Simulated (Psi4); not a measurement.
**H2O2 (hydrogen peroxide): HF/def2-TZVPP**

What is the vertical ionisation energy of H2O2 (hydrogen peroxide) at HF/def2-TZVPP? 

Program for the calculation: Psi4 1.11.

### 1 The molecule

H2O2 has 4 atoms, charge 0, and is taken as a singlet. As SMILES, `OO`. The coordinates come from a PBE0-D4/def2-TZVP relaxation.

Bond lengths: O1–O2 1.426 Å, O1–H3 0.965 Å, O2–H4 0.965 Å. Angles: O1–O2–H4 101.1°, O2–O1–H3 101.1°.

### 2 The energy at HF/def2-TZVPP

Input file calc.inp:

```
memory 1.6 GB

molecule {
  0 1
  O     -0.486800    -0.581100     0.030600
  O      0.048300     0.728400     0.206900
  H      0.186400    -1.117000     0.467400
  H      0.252100     0.969800    -0.704900
  symmetry c1
}

set {
  basis         def2-TZVPP
  reference     rhf
  puream        true
  e_convergence 1e-09
  d_convergence 1e-08
  scf_type      pk
}

energy("scf")
print_variables()
```

Command:

```bash
$ psi4 calc.inp calc.out -n 1
```

calc.out:

```text
Psi4 1.11 release

   => Loading Basis Set <=

    Name: DEF2-TZVPP
    Role: ORBITAL
    Keyword: BASIS

         ---------------------------------------------------------
                                   SCF
                              RHF Reference
                        1 Threads,   1525 MiB Core
         ---------------------------------------------------------

  ==> Geometry <==

    Molecular point group: c1
    Full point group: C1

    Geometry (in Angstrom), charge = 0, multiplicity = 1:

       Center              X                  Y                   Z               Mass
    ------------   -----------------  -----------------  -----------------  -----------------
         O           -0.293541768720    -0.646021863298    -0.074072360157    15.994914619570
         O            0.241558231280     0.663478136702     0.102227639843    15.994914619570
         H            0.379658231280    -1.181921863298     0.362727639843     1.007825032230
         H            0.445358231280     0.904878136702    -0.809572360157     1.007825032230

  Running in c1 symmetry.

  Rotational constants: A =     10.20079  B =      0.91052  C =      0.88068 [cm^-1]
  Rotational constants: A = 305812.07922  B =  27296.64642  C =  26402.17796 [MHz]
  Nuclear repulsion =   37.283118773714371

  Charge       = 0
  Multiplicity = 1
  Electrons    = 18
  Nalpha       = 9
  Nbeta        = 9

  ==> Algorithm <==

  SCF Algorithm Type is PK.
  DIIS enabled.
  MOM disabled.
  Fractional occupation disabled.
  Guess Type is SAD.
  Energy threshold   = 1.00e-09
  Density threshold  = 1.00e-08
  Integral threshold = 1.00e-12

  ==> Primary Basis <==

  Basis Set: DEF2-TZVPP
    Blend: DEF2-TZVPP
    Number of shells: 34
    Number of basis functions: 90
    Number of Cartesian functions: 102
    Spherical Harmonics?: true
    Max angular momentum: 3

  ==> Integral Setup <==

  Using in-core PK algorithm.
   Calculation information:
      Number of atoms:                   4
      Number of AO shells:              34
      Number of primitives:             56
      Number of atomic orbitals:       102
      Number of basis functions:        90

      Integral cutoff                 1.00e-12
      Number of threads:                 1

  Performing in-core PK
  Using 16773120 doubles for integral storage.
  We computed 175445 shell quartets total.
  Whereas there are 177310 unique shell quartets.

  ==> DiskJK: Disk-Based J/K Matrices <==

    J tasked:                  Yes
    K tasked:                  Yes
    wK tasked:                  No
    Memory [MiB]:             1144
    Schwarz Cutoff:          1E-12

  Minimum eigenvalue in the overlap matrix is 2.4552343018E-03.
  Reciprocal condition number of the overlap matrix is 4.3001406587E-04.
    Using symmetric orthogonalization.

  ==> Pre-Iterations <==

  SCF Guess: Superposition of Atomic Densities via on-the-fly atomic UHF (no occupation information).

   -------------------------
    Irrep   Nso     Nmo
   -------------------------
     A         90      90
   -------------------------
    Total      90      90
   -------------------------

  ==> Iterations <==

                        Total Energy        Delta E     RMS |[F,P]|

   @RHF iter SAD:  -150.05059244047180   -1.50051e+02   0.00000e+00
   @RHF iter   1:  -150.79703838582986   -7.46446e-01   3.73051e-03 ADIIS/DIIS
   @RHF iter   2:  -150.84011715416153   -4.30788e-02   1.42400e-03 ADIIS/DIIS
   @RHF iter   3:  -150.84521446587178   -5.09731e-03   3.29260e-04 ADIIS/DIIS
   @RHF iter   4:  -150.84569659993082   -4.82134e-04   8.94071e-05 DIIS
   @RHF iter   5:  -150.84574664368884   -5.00438e-05   1.82478e-05 DIIS
   @RHF iter   6:  -150.84575003582916   -3.39214e-06   4.96088e-06 DIIS
   @RHF iter   7:  -150.84575040836111   -3.72532e-07   2.08193e-06 DIIS
   @RHF iter   8:  -150.84575049193506   -8.35740e-08   7.29508e-07 DIIS
   @RHF iter   9:  -150.84575050255424   -1.06192e-08   1.83678e-07 DIIS
   @RHF iter  10:  -150.84575050308658   -5.32339e-10   2.43015e-08 DIIS
   @RHF iter  11:  -150.84575050309184   -5.25802e-12   9.34016e-09 DIIS
  Energy and wave function converged.

  ==> Post-Iterations <==

    Orbital Energies [Eh]
    ---------------------

    Doubly Occupied:

       1A    -20.626337     2A    -20.626032     3A     -1.484545
       4A     -1.208269     5A     -0.719100     6A     -0.712539
       7A     -0.615264     8A     -0.514940     9A     -0.481518

    Virtual:

      10A      0.132874    11A      0.151160    12A      0.279283
      13A      0.538478    14A      0.541811    15A      0.554604
      16A      0.582428    17A      0.608546    18A      0.630405
      19A      0.666968    20A      0.699296    21A      0.763856
      22A      0.830727    23A      0.862611    24A      0.909343
      25A      0.976824    26A      1.076446    27A      1.397665
      28A      1.429351    29A      1.665156    30A      1.748325
      31A      1.961106    32A      2.018736    33A      2.040937
      34A      2.070064    35A      2.135176    36A      2.267178
      37A      2.340420    38A      2.367617    39A      2.654254
      40A      2.729750    41A      2.910683    42A      2.994114
      43A      3.019122    44A      3.137177    45A      3.147738
      46A      3.485103    47A      3.488016    48A      3.577335
      49A      3.593049    50A      3.636853    51A      3.658175
      52A      3.841128    53A      3.873554    54A      3.928814
      55A      4.093066    56A      4.221551    57A      4.312073
      58A      4.314648    59A      4.432275    60A      4.509936
      61A      4.583263    62A      4.681127    63A      5.145979
      64A      5.184671    65A      5.350497    66A      5.406267
      67A      5.507632    68A      5.704806    69A      5.978390
      70A      6.354360    71A      6.365337    72A      6.635205
      73A      6.789925    74A      6.852796    75A      6.880833
      76A      6.896509    77A      7.053091    78A      7.061890
      79A      7.091657    80A      7.131183    81A      7.278875
      82A      7.341576    83A      7.431918    84A      7.567658
      85A      7.759179    86A      7.910327    87A      7.935652
      88A      8.671376    89A     44.810036    90A     45.362338

    Final Occupation by Irrep:
              A
    DOCC [     9 ]
    NA   [     9 ]
    NB   [     9 ]

  @RHF Final Energy:  -150.84575050309184

   => Energetics <=

    Nuclear Repulsion Energy =             37.2831187737143708
    One-Electron Energy =                -282.2806527842699325
    Two-Electron Energy =                  94.1517835074637475
    Total Energy =                       -150.8457505030918355

Computation Completed

Properties will be evaluated at   0.000000,   0.000000,   0.000000 [a0]

Properties computed using the SCF density matrix

 Multipole Moments:

 ------------------------------------------------------------------------------------
     Multipole            Electronic (a.u.)      Nuclear  (a.u.)        Total (a.u.)
 ------------------------------------------------------------------------------------

 L = 1.  Multiply by 2.5417464519 to convert [e a0] to [Debye]
 Dipole X            :         -0.1420299            0.7731780            0.6311481
 Dipole Y            :          0.0477148           -0.2596362           -0.2119214
 Dipole Z            :          0.0769403           -0.4187680           -0.3418277
 Magnitude           :                                                    0.7484015

 ------------------------------------------------------------------------------------

	total time  =          2 seconds =       0.03 minutes

  Variable Map:
  ----------------------------------------------------------------------------
  "CURRENT ENERGY"           =>    -150.845750503092
  "CURRENT REFERENCE ENERGY" =>    -150.845750503092
  "DD SOLVATION ENERGY"      =>       0.000000000000
  "HF KINETIC ENERGY"        =>     150.670832415884
  "HF POTENTIAL ENERGY"      =>    -301.516582918976
  "HF TOTAL ENERGY"          =>    -150.845750503092
  "HF VIRIAL RATIO"          =>       2.001160928658
  "NUCLEAR REPULSION ENERGY" =>      37.283118773714
  "ONE-ELECTRON ENERGY"      =>    -282.280652784270
  "PCM POLARIZATION ENERGY"  =>       0.000000000000
  "PE ENERGY"                =>       0.000000000000
  "SCF ITERATION ENERGY"     =>    -150.845750503092
  "SCF ITERATIONS"           =>      11.000000000000
  "SCF TOTAL ENERGY"         =>    -150.845750503092
  "TWO-ELECTRON ENERGY"      =>      94.151783507464

  Array Variable Map:
  ----------------------------------------------------------------------------
  "CURRENT DIPOLE"           =>       0.631148076925 ... -0.341827720546 1 by 3
  "SCF DIPOLE"               =>       0.631148076925 ... -0.341827720546 1 by 3
  "SCF TOTAL ENERGIES"       =>    -150.050592440472 ... -150.845750503092 1 by 12

    Psi4 run time: 0:00:02.74
```

Wall time 5.1 s (1 thread of AMD EPYC 7R43 (Zen 3), shared host); peak memory 0.31 GiB.

(Continued in part 2 of 2.)
